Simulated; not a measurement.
Consider the substitution at a C–N bond: `CC=C=CN` + HCl → `CC=C=CCl` + NH₃.

Program: an electronic-structure code. Geometries: PBE0-D4/def2-TZVP. ΔE: electronic, gas phase. CCSD(T)/CBS adds triple-zeta CCSD(T) − MP2 to the extrapolated MP2 energy (def2 sets, frozen cores). This one scheme is used for every species. DFT in def2-TZVPP. Each species was taken in one conformer, which may not be the lowest.

```json
{"species": "`CC=C=CN`", "ωB97X-V energy (Eh)": "-211.34015"}
{"species": "HCl", "ωB97X-V energy (Eh)": "-460.74877"}
{"species": "`CC=C=CCl`", "ωB97X-V energy (Eh)": "-615.52402"}
{"species": "NH₃", "ωB97X-V energy (Eh)": "-56.56247"}
```

Problem. Work out ΔE.

Solution. ΔE = (-615.52402) + (-56.56247) − (-211.34015) − (-460.74877) = 0.00243 Eh = +0.07 eV. CCSD(T)/CBS gives +0.03 eV.

Largest T1 diagnostic among the species: 0.012.

In def2-TZVPP, CCSD(T) changes the Hartree–Fock value by −0.04 eV (the triples alone add −0.02 eV) and MP2 changes it by −0.07 eV.

Wall-clock times of runs on species here: CCSD(T)/def2-TZVPP single point (4 runs), 0.25 s to 2.7 min each. They ran on 2 to 4 threads of AMD EPYC 7R13 or AMD EPYC 7R43 (where recorded). Some shared hosts; development build.
